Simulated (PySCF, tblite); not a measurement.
# C11H13+: Lewis adducts

What do calculations give for the Lewis adducts of C11H13+ (`Cc1ccccc[c+]1C1CC1`)?

Computed with tblite 0.8.0 and PySCF 2.14.0 and routines of our own; the level stands in each step. Atoms count from 0.

## 1. The system as given

24 atoms, charge 1, multiplicity 1; geometry from: start built from the parent or by distance geometry.

## 2. Relaxing the molecule with GFN2-xTB

The job: settings as JSON, then the geometry in Å.

```
{"job": {"kind": "relax", "xc": "GFN2-xTB", "basis": "xTB"}, "charge": 1, "multiplicity": 1}
C      0.078600     2.220600    -0.380500
C      0.641500     0.843600    -0.163800
C      1.984500     0.738200    -0.427300
C      2.822700    -0.258300    -0.347900
C      2.593300    -1.510800     0.133700
C      1.431700    -2.003300     0.562200
C      0.255000    -1.391700     0.652000
C     -0.150000    -0.139300     0.352300
C     -1.613300     0.137700     0.603100
C     -2.547600     0.463300    -0.551600
C     -2.704400    -0.834300     0.162200
H     -0.627600     2.517300     0.429000
H      0.820500     3.010600    -0.381400
H     -0.459400     2.260300    -1.342000
H      2.429000     1.668700    -0.822300
H      3.843100    -0.065800    -0.623400
H      3.451400    -2.179800     0.132000
H      1.470300    -3.051900     0.901400
H     -0.518400    -2.046900     1.084800
H     -1.787400     0.669100     1.551000
H     -3.298700     1.243600    -0.402200
H     -2.149100     0.427900    -1.567800
H     -2.415200    -1.715600    -0.348600
H     -3.573900    -0.963500     0.810200
```

Run with:

```bash
> OMP_NUM_THREADS=1 python redox_run.py task.json out
```

One launch serves the whole session: the jobs run in the order shown.

The log of the run:

```text
step      E/eV     max force
  0    -807.21714    4.197
  1    -807.64852    2.166
  2    -807.79378    0.972
  3    -807.85282    0.468
  4    -807.87619    0.354
  5    -807.88733    0.205
  6    -807.89303    0.192
  7    -807.89644    0.139
  8    -807.89849    0.106
  9    -807.90004    0.072
 10    -807.90136    0.083
 11    -807.90262    0.107
 12    -807.90402    0.112
 13    -807.90560    0.088
 14    -807.90694    0.080
 15    -807.90774    0.055
 16    -807.90822    0.052
 17    -807.90870    0.049
 18    -807.90928    0.054
 19    -807.90985    0.050
 20    -807.91030    0.042
 21    -807.91065    0.041
 22    -807.91098    0.044
 23    -807.91131    0.046
 24    -807.91166    0.052
 25    -807.91207    0.052
 26    -807.91257    0.060
 27    -807.91317    0.067
 28    -807.91382    0.061
 29    -807.91449    0.060
 30    -807.91522    0.061
 31    -807.91610    0.071
 32    -807.91719    0.075
 33    -807.91845    0.099
 34    -807.91978    0.107
 35    -807.92101    0.087
 36    -807.92202    0.070
 37    -807.92286    0.075
 38    -807.92374    0.088
 39    -807.92478    0.077
 40    -807.92592    0.078
 41    -807.92699    0.064
 42    -807.92800    0.064
 43    -807.92896    0.079
 44    -807.92981    0.121
 45    -807.93102    0.080
 46    -807.93217    0.058
 47    -807.93273    0.050
 48    -807.93355    0.058
 49    -807.93454    0.061
 50    -807.93573    0.064
 51    -807.93676    0.064
 52    -807.93752    0.059
 53    -807.93807    0.066
 54    -807.93858    0.069
 55    -807.93906    0.042
 56    -807.93940    0.032
 57    -807.93965    0.030
 58    -807.93990    0.038
 59    -807.94012    0.035
 60    -807.94034    0.030
 61    -807.94052    0.025
 62    -807.94066    0.023
 63    -807.94077    0.019
 64    -807.94086    0.021
 65    -807.94094    0.021
 66    -807.94104    0.021
 67    -807.94114    0.022
 68    -807.94124    0.019
 69    -807.94132    0.018
 70    -807.94139    0.017
 71    -807.94147    0.021
 72    -807.94156    0.025
 73    -807.94165    0.022
 74    -807.94173    0.017
 75    -807.94183    0.018
 76    -807.94193    0.018
 77    -807.94202    0.022
 78    -807.94210    0.020
 79    -807.94216    0.016
 80    -807.94225    0.020
 81    -807.94235    0.022
 82    -807.94245    0.017
 83    -807.94253    0.019
 84    -807.94261    0.021
 85    -807.94273    0.026
 86    -807.94288    0.032
 87    -807.94300    0.020
 88    -807.94306    0.014
 89    -807.94310    0.014
 90    -807.94315    0.020
 91    -807.94322    0.024
 92    -807.94329    0.017
 93    -807.94333    0.015
 94    -807.94336    0.012
 95    -807.94338    0.010
```

Relaxation path: (not every step is listed)

```
step  energy from step 0 (eV)  largest force (eV/Å)
   0                   0.0000                4.1970
   1                  -0.4314                2.1664
   2                  -0.5766                0.9720
   3                  -0.6357                0.4685
   4                  -0.6590                0.3544
   5                  -0.6702                0.2054
   6                  -0.6759                0.1920
   7                  -0.6793                0.1391
   8                  -0.6814                0.1058
  16                  -0.6911                0.0519
  24                  -0.6945                0.0517
  32                  -0.7001                0.0746
  40                  -0.7088                0.0784
  48                  -0.7164                0.0579
  56                  -0.7223                0.0324
  64                  -0.7237                0.0210
  72                  -0.7244                0.0245
  80                  -0.7251                0.0204
  88                  -0.7259                0.0145
  90                  -0.7260                0.0200
  91                  -0.7261                0.0237
  92                  -0.7262                0.0171
  93                  -0.7262                0.0149
  94                  -0.7262                0.0118
  95                  -0.7262                0.0105
```

Close pairs (by a distance rule), those that changed most:

```
  bond  before (Å)  after (Å)  change (Å)
 C2–C3       1.305      1.389      +0.084
 C5–C6       1.329      1.387      +0.058
 C1–C7       1.363      1.421      +0.057
 C4–C5       1.332      1.388      +0.055
 C6–C7       1.350      1.396      +0.046
 C7–C8       1.510      1.480      -0.030
C8–C10       1.526      1.498      -0.029
 C3–C4       1.361      1.386      +0.025
```

The next job starts from the end point, and lists it.

## 3. Infrared spectrum with GFN2-xTB

The job: settings as JSON, then the geometry in Å.

```
{"job": {"kind": "ir", "xc": "GFN2-xTB", "basis": "xTB"}, "charge": 1, "multiplicity": 1}
C      0.059630     2.290621    -0.208984
C      0.665175     0.938518    -0.069765
C      2.023755     0.831599    -0.367539
C      2.884092    -0.258409    -0.349973
C      2.628496    -1.558993     0.056882
C      1.425061    -2.068866     0.523410
C      0.195864    -1.433905     0.618638
C     -0.190571    -0.124468     0.325812
C     -1.625937     0.197981     0.488829
C     -2.522533     0.288534    -0.730667
C     -2.719897    -0.802067     0.273292
H     -0.298370     2.644448     0.758894
H      0.770195     3.016349    -0.592457
H     -0.805809     2.258603    -0.870097
H      2.486399     1.759371    -0.684985
H      3.896800    -0.056277    -0.676874
H      3.463042    -2.247353     0.021555
H      1.440673    -3.104482     0.840246
H     -0.604823    -2.057523     0.998965
H     -1.805267     0.963991     1.236231
H     -3.236156     1.096222    -0.775462
H     -2.100768     0.022586    -1.688396
H     -2.472196    -1.806167    -0.033826
H     -3.580324    -0.750788     0.921383
```

The log of the run:

```text
mode    cm-1     km/mol
  1      45.4      0.21
  2      72.7      1.31
  3     115.6      0.31
  4     173.2      3.85
  5     185.0      0.55
  6     219.4      1.10
  7     316.0      2.81
  8     328.6      1.79
  9     382.7      2.17
 10     400.3      3.57
 11     429.8      0.89
 12     468.4      0.12
 13     532.3      2.46
 14     631.5      1.68
 15     671.4      3.67
 16     708.6      5.51
 17     735.5     27.27
 18     807.8      2.90
 19     842.9     14.45
 20     849.5      3.81
 21     863.1      7.86
 22     928.9      1.03
 23     939.6      5.61
 24     951.2      0.93
 25     961.1      0.06
 26     971.3     28.77
 27     991.0     11.42
 28    1000.4     17.68
 29    1015.4     11.62
 30    1047.0     12.45
 31    1054.9     15.78
 32    1080.9      2.04
 33    1090.8      4.87
 34    1102.2      8.15
 35    1149.9      1.58
 36    1177.3      8.19
 37    1208.0     49.14
 38    1233.1      0.24
 39    1267.3      6.03
 40    1273.9      8.03
 41    1306.8      3.40
 42    1363.1      9.99
 43    1372.8     63.53
 44    1384.1     48.47
 45    1418.8     87.64
 46    1430.6     15.45
 47    1435.8     18.34
 48    1452.3      0.51
 49    1474.0     40.85
 50    1477.9      6.36
 51    1489.0     46.21
 52    1551.0      8.15
 53    1553.4      4.88
 54    2997.5      0.76
 55    3021.8      1.69
 56    3025.4      3.17
 57    3051.2      0.05
 58    3057.4      0.65
 59    3064.8      0.06
 60    3068.2      2.45
 61    3072.0      1.22
 62    3078.7      3.43
 63    3095.1      7.94
 64    3102.6      4.16
 65    3110.0      3.42
 66    3125.2     10.35
ZPE 531.164  H(298)-E 561.057  G(298)-E 438.740 kJ/mol  S 410.25 J/(mol K)
```

Which atoms move in the most intense modes:

```
cm⁻¹  km/mol                                  atoms
 736    27.3  H16 19 %, H15 17 %, C7 12 %, H17 12 %
 971    28.8             C8 36 %, C9 20 %, C10 19 %
1208    49.1                       C1 32 %, C7 13 %
1373    63.5           H13 15 %, H11 14 %, H16 12 %
1384    48.5                     H13 24 %, H11 23 %
1419    87.6   C1 16 %, C7 15 %, H14 13 %, H18 12 %
1474    40.9                       C6 14 %, C7 11 %
1489    46.2              C5 13 %, C2 12 %, C1 11 %
```

## 4. Relaxing the molecule at PBE0-D3(BJ)/def2-SVP

Settings changed since step 3:

```diff
@@ -1,2 +1,2 @@
-{"job": {"kind": "ir", "xc": "GFN2-xTB", "basis": "xTB"}, "charge": 1, "multiplicity": 1}
+{"job": {"xc": "PBE0", "basis": "def2-SVP", "d3": "d3bj", "grid": 1, "kind": "geom"}, "charge": 1, "multiplicity": 1}
 C      0.059630     2.290621    -0.208984
```

The log of the run:

```text
step   0  E = -425.90319342  max force = 0.009442
step   1  E = -425.90521895  max force = 0.002038
step   2  E = -425.90537455  max force = 0.000462
step   3  E = -425.90549454  max force = 0.001330
step   4  E = -425.90550525  max force = 0.000597
step   5  E = -425.90550838  max force = 0.000056
optimisation converged
```

Run time: 81 s. Hardware: 1 thread of AMD EPYC 9R45, shared host; peak memory 1.4 GiB.

The steps of the relaxation:

```
step  energy from step 0 (eV)  largest force component (eV/Å)
   0                   0.0000                          0.4855
   1                  -0.0551                          0.1048
   2                  -0.0594                          0.0238
   3                  -0.0626                          0.0684
   4                  -0.0629                          0.0307
   5                  -0.0630                          0.0029
```

Distances of close pairs at the start and the end, largest changes first:

```
   bond  before (Å)  after (Å)  change (Å)
C10–H23       1.078      1.092      +0.014
 C9–H20       1.079      1.093      +0.014
 C9–H21       1.080      1.093      +0.014
C10–H22       1.079      1.092      +0.014
 C0–H11       1.091      1.103      +0.012
  C8–C9       1.516      1.528      +0.012
 C4–H16       1.082      1.094      +0.011
 C0–H13       1.090      1.101      +0.011
```

The end geometry:

```
atom     x (Å)     y (Å)     z (Å)
  C0   0.04367   2.34002  -0.18272
  C1   0.66217   0.98365  -0.05599
  C2   2.04357   0.91224  -0.28075
  C3   2.93833  -0.15974  -0.27395
  C4   2.68269  -1.50419  -0.03325
  C5   1.44737  -2.07296   0.27066
  C6   0.20754  -1.45384   0.40617
  C7  -0.19405  -0.11489   0.27003
  C8  -1.62610   0.20034   0.47036
  C9  -2.59782   0.04700  -0.69887
 C10  -2.73559  -0.80510   0.51396
 H11  -0.34377   2.68844   0.78907
 H12   0.76374   3.08316  -0.54397
 H13  -0.81613   2.31327  -0.86930
 H14   2.50774   1.87501  -0.51406
 H15   3.97822   0.10051  -0.49262
 H16   3.53775  -2.18422  -0.08119
 H17   1.44866  -3.15369   0.44133
 H18  -0.59902  -2.13561   0.68453
 H19  -1.79164   1.10545   1.06110
 H20  -3.30316   0.86343  -0.87135
 H21  -2.21170  -0.42299  -1.60748
 H22  -2.51869  -1.87095   0.41173
 H23  -3.54957  -0.58953   1.20995
```

```
                         at the end point                value
  point group (found at 0.08 Å tolerance)                   C1
rotational constants (GHz, main isotopes)  1.874, 0.885, 0.632
```

## 5. Geometry optimisation with GFN2-xTB

This step treats NH3, `N`.

The job: settings as JSON, then the geometry in Å.

```
{"job": {"kind": "relax", "xc": "GFN2-xTB", "basis": "xTB"}, "charge": 0, "multiplicity": 1}
N      0.022700    -0.022200     0.250600
H     -0.631200    -0.754700    -0.110400
H     -0.349000     0.893800    -0.078000
H      0.978000    -0.107300    -0.107900
```

The log of the run:

```text
step      E/eV     max force
  0    -120.37557    1.442
  1    -120.42152    0.714
  2    -120.43392    0.374
  3    -120.43876    0.326
  4    -120.44421    0.024
  5    -120.44423    0.006
```

The steps of the relaxation:

```
step  energy from step 0 (eV)  largest force (eV/Å)
   0                   0.0000                1.4415
   1                  -0.0460                0.7136
   2                  -0.0584                0.3745
   3                  -0.0632                0.3257
   4                  -0.0686                0.0239
   5                  -0.0687                0.0057
```

Distances of close pairs at the start and the end, largest changes first:

```
 bond  before (Å)  after (Å)  change (Å)
N0–H1       1.046      1.013      -0.034
N0–H2       1.042      1.013      -0.029
N0–H3       1.024      1.013      -0.011
```

The next job starts from the end point, and lists it.

## 6. Infrared spectrum with GFN2-xTB

The job: settings as JSON, then the geometry in Å.

```
{"job": {"kind": "ir", "xc": "GFN2-xTB", "basis": "xTB"}, "charge": 0, "multiplicity": 1}
N      0.007971    -0.004643     0.263504
H     -0.580362    -0.736189    -0.115871
H     -0.345183     0.881269    -0.077014
H      0.938043    -0.130891    -0.116327
```

The log of the run:

```text
mode    cm-1     km/mol
  1    1160.2    211.35
  2    1593.1     27.58
  3    1593.2     27.57
  4    3426.3      0.20
  5    3477.8      5.48
  6    3478.9      5.48
ZPE 88.101  H(298)-E 98.086  G(298)-E 40.750 kJ/mol  S 192.31 J/(mol K)
```

Which atoms move in the most intense modes:

```
cm⁻¹  km/mol                               atoms
1160   211.3  H1 28 %, H2 28 %, H3 28 %, N0 16 %
1593    27.6           H1 55 %, H2 24 %, H3 15 %
1593    27.6                    H3 48 %, H2 38 %
3426     0.2           H2 34 %, H1 32 %, H3 32 %
3478     5.5           H2 60 %, H3 17 %, H1 16 %
3479     5.5                    H1 46 %, H3 46 %
```

## 7. Optimising the geometry at PBE0-D3(BJ)/def2-SVP

This step treats NH₃, `N`.

The job: settings as JSON, then the geometry in Å.

```
{"job": {"xc": "PBE0", "basis": "def2-SVP", "d3": "d3bj", "grid": 1, "kind": "geom"}, "charge": 0, "multiplicity": 1}
N      0.007971    -0.004643     0.263504
H     -0.580362    -0.736189    -0.115871
H     -0.345183     0.881269    -0.077014
H      0.938043    -0.130891    -0.116327
```

The log of the run:

```text
step   0  E = -56.44103022  max force = 0.010177
step   1  E = -56.44132157  max force = 0.001463
step   2  E = -56.44134890  max force = 0.000238
step   3  E = -56.44134891  max force = 0.000021
optimisation converged
```

Wall time 0.32 s (1 thread of AMD EPYC 9R45, shared host).

Along the way:

```
step  energy from step 0 (eV)  largest force component (eV/Å)
   0                   0.0000                          0.5233
   1                  -0.0079                          0.0752
   2                  -0.0087                          0.0122
   3                  -0.0087                          0.0011
```

Close pairs (by a distance rule), those that changed most:

```
 bond  before (Å)  after (Å)  change (Å)
N0–H1       1.013      1.020      +0.007
N0–H3       1.013      1.020      +0.007
N0–H2       1.013      1.020      +0.007
```

The end geometry:

```
N     0.0103   -0.0071    0.2922
H    -0.5729   -0.7319   -0.1256
H    -0.3452    0.8724   -0.0823
H     0.9307   -0.1263   -0.1305
```

```
                         at the end point                value
  point group (found at 0.08 Å tolerance)                  C3v
rotational constants (GHz, main isotopes)  291.7, 291.7, 190.8
                        dipole moment (D)                 1.79
```

[end of part 1 of 4]
